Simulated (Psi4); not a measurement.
# UBLYP/6-311+G(d,p) run of CCl3 (SMILES Cl[C](Cl)Cl)

Aim: the vertical electron affinity of CCl3 at UBLYP/6-311+G**, from 2 runs. The job is set up through a Python script.

The calculation is run with Psi4 1.11.

1 further run of the same task is left out (set aside as unsound or not needed).

### Step 1. The system as given

CCl3 has 4 atoms, charge 0, and is taken as a doublet. As SMILES, `Cl[C](Cl)Cl`. Geometry: relaxed at GFN2-xTB.

Bond lengths: Cl1–C2 1.710 Å, C2–Cl3 1.710 Å, C2–Cl4 1.710 Å. Angles: Cl1–C2–Cl3 116.2°, Cl1–C2–Cl4 116.3°, Cl3–C2–Cl4 116.1°.

### Step 2. The energy at UBLYP/6-311+G(d,p)

job.py

```python
import psi4

psi4.set_memory(1600000000)
psi4.set_num_threads(1)
psi4.set_output_file('run.log', False)

molecule = psi4.geometry("""
0 2
Cl     1.70893603    -1.15273294     2.41180076
C      0.24014640    -0.25817438    -0.32422031
Cl    -2.77596988    -1.34006149    -0.74088602
Cl     0.82688746     2.75096881    -1.34667553
units bohr
symmetry c1
""")

psi4.set_options({
    'basis': '6-311+G**',
    'reference': 'uks',
    'puream': True,
    'e_convergence': 1e-09,
    'd_convergence': 1e-08,
    'scf_type': 'pk',
    'dft_radial_points': 99,
    'dft_spherical_points': 590,
    'maxiter': 200,
})

e = psi4.energy("BLYP")
print('E =', round(e, 9))
```

On the command line:

```sh
$ python job.py
```

run.log:

```text
[...]
  Running in c1 symmetry.
[...]
  Nuclear repulsion =  252.705600999740426
[...]
  Multiplicity = 2
[...]
  Nalpha       = 29
  Nbeta        = 28
[...]
    Number of basis functions: 112
[...]
   @UKS iter   1: -1418.50540226031080    2.88230e-01   5.25379e-03 ADIIS/DIIS
[...]
   @UKS iter  12: -1418.66352104512066   -1.93268e-11   7.15382e-09 DIIS
[...]
   @S^2 Observed:                7.521061736E-01
[...]
    Orbital Energies [Eh]
    ---------------------
    Alpha Occupied:
       1A   -100.793156     2A   -100.793130     3A   -100.793054
       4A    -10.069573     5A     -9.221883     6A     -9.221849
       7A     -9.221782     8A     -7.056832     9A     -7.056806
      10A     -7.056740    11A     -7.046148    12A     -7.046122
      13A     -7.046062    14A     -7.044510    15A     -7.044483
      16A     -7.044419    17A     -0.885677    18A     -0.790602
      19A     -0.790451    20A     -0.564013    21A     -0.452498
      22A     -0.452382    23A     -0.404806    24A     -0.324900
      25A     -0.324766    26A     -0.306774    27A     -0.306660
      28A     -0.281633    29A     -0.188857
    Alpha Virtual:
[...]
  @UKS Final Energy: -1418.66352104512066
   => Energetics <=
    Nuclear Repulsion Energy =            252.7056009997404260
    One-Electron Energy =               -2459.6495294673441094
    Two-Electron Energy =                 878.3566735179762190
    DFT Exchange-Correlation Energy =     -90.0762660954930396
    Empirical Dispersion Energy =           0.0000000000000000
    VV10 Nonlocal Energy =                  0.0000000000000000
    Total Energy =                      -1418.6635210451206603
[...]
 Multipole Moments:
 ------------------------------------------------------------------------------------
     Multipole            Electronic (a.u.)      Nuclear  (a.u.)        Total (a.u.)
 ------------------------------------------------------------------------------------
 L = 1.  Multiply by 2.5417464519 to convert [e a0] to [Debye]
 Dipole X            :         -0.0911610            0.0477646           -0.0433964
 Dipole Y            :          0.0984705           -0.0513503            0.0471202
 Dipole Z            :          0.1239363           -0.0644877            0.0594487
 Magnitude           :                                                    0.0873940
[...]
```

On the terminal:

```text
E = -1418.663521045
```

Wall time 28 s (1 thread of Intel Xeon Platinum 8488C (Sapphire Rapids), shared host); peak memory 0.61 GiB.

### Step 3. The singlet anion: energy and gradient at BLYP/6-311+G(d,p)

ccl3.xyz

```xyz
4
CCl3
Cl     0.904330    -0.610000     1.276270
C      0.127080    -0.136620    -0.171570
Cl    -1.468980    -0.709130    -0.392060
Cl     0.437570     1.455750    -0.712630
```

ccl3.py

```python
import psi4

psi4.set_memory('1600 MB')
psi4.set_num_threads(1)
psi4.set_output_file('output.dat', False)

with open('ccl3.xyz') as f:
    atoms = ''.join(f.readlines()[2:])
molecule = psi4.geometry('-1 1\n' + atoms + 'symmetry c1\nno_reorient\nno_com')

options = {'reference': 'rks', 'puream': True, 'e_convergence': 1e-09, 'd_convergence': 1e-08, 'scf_type': 'pk', 'dft_radial_points': 99, 'dft_spherical_points': 590}
psi4.set_options(options)

e, wfn = psi4.gradient('blyp/6-311+G**', return_wfn=True)
psi4.oeprop(wfn, 'LOWDIN_CHARGES', 'WIBERG_LOWDIN_INDICES', 'QUADRUPOLE', title='BLYP')
print('gradient / Eh bohr^-1')
print(e.np.round(6))
print(f'energy = {wfn.energy():.10f} Eh')
```

On the command line:

```sh
$ python ccl3.py
```

output.dat:

```text
[...]
  Running in c1 symmetry.
[...]
  Nuclear repulsion =  252.705601013224538
[...]
  Multiplicity = 1
[...]
  Nalpha       = 29
  Nbeta        = 29
[...]
    Number of basis functions: 112
[...]
   @RKS iter   1: -1418.31961947942750    4.74012e-01   7.67109e-03 DIIS/ADIIS
[...]
   @RKS iter  13: -1418.68904361688328   -3.18323e-12   9.67991e-10 DIIS
[...]
    Orbital Energies [Eh]
    ---------------------
    Doubly Occupied:
       1A   -100.577939     2A   -100.577919     3A   -100.577851
       4A     -9.780244     5A     -9.006845     6A     -9.006817
       7A     -9.006756     8A     -6.840944     9A     -6.840923
      10A     -6.840866    11A     -6.830841    12A     -6.830821
      13A     -6.830764    14A     -6.830211    15A     -6.830191
      16A     -6.830138    17A     -0.656252    18A     -0.572800
      19A     -0.572660    20A     -0.337375    21A     -0.229525
      22A     -0.229403    23A     -0.168340    24A     -0.117632
      25A     -0.117495    26A     -0.097959    27A     -0.097856
      28A     -0.077723    29A      0.077323
[...]
  @RKS Final Energy: -1418.68904361688328
   => Energetics <=
    Nuclear Repulsion Energy =            252.7056010132245376
    One-Electron Energy =               -2472.0121782696746777
    Two-Electron Energy =                 890.9443067904389864
    DFT Exchange-Correlation Energy =     -90.3267731508722562
    Empirical Dispersion Energy =           0.0000000000000000
    VV10 Nonlocal Energy =                  0.0000000000000000
    Total Energy =                      -1418.6890436168832821
[...]
  -Total Gradient:
     Atom            X                  Y                   Z
    ------   -----------------  -----------------  -----------------
       1       -0.012156491967     0.003806509414    -0.045556384739
       2       -0.034031819408     0.036810350386     0.046278308834
       3        0.046843102016     0.006530645378    -0.004225554342
       4       -0.000656830282    -0.047143528034     0.003509602124
[...]
 Multipole Moments:
 ------------------------------------------------------------------------------------
     Multipole            Electronic (a.u.)      Nuclear  (a.u.)        Total (a.u.)
 ------------------------------------------------------------------------------------
 L = 1.  Multiply by 2.5417464519 to convert [e a0] to [Debye]
 Dipole X            :          2.6773585           -2.6416104            0.0357481
 Dipole Y            :         -2.8788901            2.8399182           -0.0389719
 Dipole Z            :         -3.6154154            3.5667447           -0.0486708
 Magnitude           :                                                    0.0718720
 L = 2.  Multiply by 1.3450342976 to convert [e a0^2] to [Debye ang]
 Quadrupole XX       :       -233.5392910          192.6196600          -40.9196310
 Quadrupole XY       :        -68.4115971           68.0490088           -0.3625884
[...]
```

Standard output:

```text
gradient / Eh bohr^-1
[[-0.012156  0.003807 -0.045556]
 [-0.034032  0.03681   0.046278]
 [ 0.046843  0.006531 -0.004226]
 [-0.000657 -0.047144  0.00351 ]]
energy = -1418.6890436169 Eh
```

Wall time 21 s (1 thread of Intel Xeon Platinum 8488C (Sapphire Rapids), shared host); peak memory 0.62 GiB.

### Step 4. What came out

Level: UBLYP/6-311+G**.

| quantity | value |
| --- | --- |
| doublet CCl3: total energy | -1418.66352 Eh |
| doublet CCl3: dipole moment | 0.22 D |
| doublet CCl3: HOMO energy (highest over α and β) | -5.14 eV |
| doublet CCl3: LUMO energy (lowest over α and β) | -3.66 eV |
| doublet CCl3: ⟨S²⟩ | 0.752 |
| singlet anion: total energy | -1418.68904 Eh |
| singlet anion: HOMO energy | 2.10 eV |
| singlet anion: LUMO energy | 3.38 eV |
| singlet anion: HOMO–LUMO gap (to an unbound level, set by the basis) | 1.27 eV |
| singlet anion: largest force on an atom | 3.508 eV/Å |
| vertical electron affinity (to the singlet anion) | 0.695 eV |

**Reading.** At fixed nuclei the extra electron is bound by 0.69 eV (16.0 kcal/mol). The HOMO (singlet anion) lies at positive energy, 2.10 eV, as semi-local functionals often give for anions; only total energies tell whether the electron is bound.
